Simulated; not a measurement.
Elastic constant C12 (GPa) of 37 elemental metals, computed with PBE (PAW) and with LDA (plane waves, PAW). The set holds measured phases with no doubt noted on the run or the magnetic state but for the caveats below. 6 more of the class have both values but aren't in it, for one of these reasons: built or high-temperature cells, doubts on the run or the magnetic state, unlike cells, values of zero, layered or molecular crystals. Solids without a value at one level (not run, failed, or a magnetic order lost), or held back for tests, aren't counted.

Every twentieth of the way through the set, in order of the shift (worked out from unrounded values):

| solid | PBE | LDA | shift (%) |
|---|---|---|---|
| hcp Y | 25.0 | 24.9 | -0.3 |
| fcc Al | 64.6 | 69.3 | +7.3 |
| bcc Li | 13.1 | 14.3 | +9.7 |
| hcp Mg | 24.2 | 26.6 | +10.1 |
| hcp Re | 266 | 295 | +10.8 |
| hcp Os | 220 | 252 | +14.8 |
| hcp Zr | 65.0 | 75.5 | +16.1 |
| white tin (β-Sn) | 55.7 | 64.8 | +16.3 |
| bcc Na | 7.22 | 8.49 | +17.5 |
| hcp Ti | 82.7 | 98.6 | +19.2 |
| hcp Co | 169 | 206 | +22 |
| fcc Pt | 219 | 270 | +23 |
| bcc K | 3.42 | 4.24 | +24 |
| fcc Sr | 9.82 | 12.2 | +25 |
| fcc Rh | 179 | 225 | +26 |
| fcc Ni | 157 | 208 | +33 |
| fcc Pd | 152 | 205 | +35 |
| fcc Pb | 35.7 | 48.3 | +35 |
| fcc Au | 131 | 184 | +40 |
| hcp Zn | 39.0 | 58.4 | +50 |
| hcp Tl | 24.4 | 40.7 | +67 |

The shift from PBE to LDA has a median of +22 %, and eight in ten lie between +8.9 % and +44 %; LDA is the larger in 36 of 37. Each level is at its own cell, so the shift holds the change of volume too.

The program's runs of these crystals have no spin polarisation, but for bcc Fe, hcp Co, fcc Ni.

Density-functional runs with spin start from parallel moments for bcc Fe, parallel moments for hcp Co, parallel moments for fcc Ni.

Spin–orbit coupling is left out, also for the solids with elements from indium on (fcc Pt, hcp Os, bcc Ba, white tin (β-Sn), double-hcp La, hcp Tl, fcc Ir, hcp Re, bcc Cs, hcp Hf and 3 more); its size isn't shown.

Each level is taken at its own relaxed cell. The program's density-functional and Hartree–Fock values are scalar-relativistic unless marked +SOC, with PAW data made under PBE.
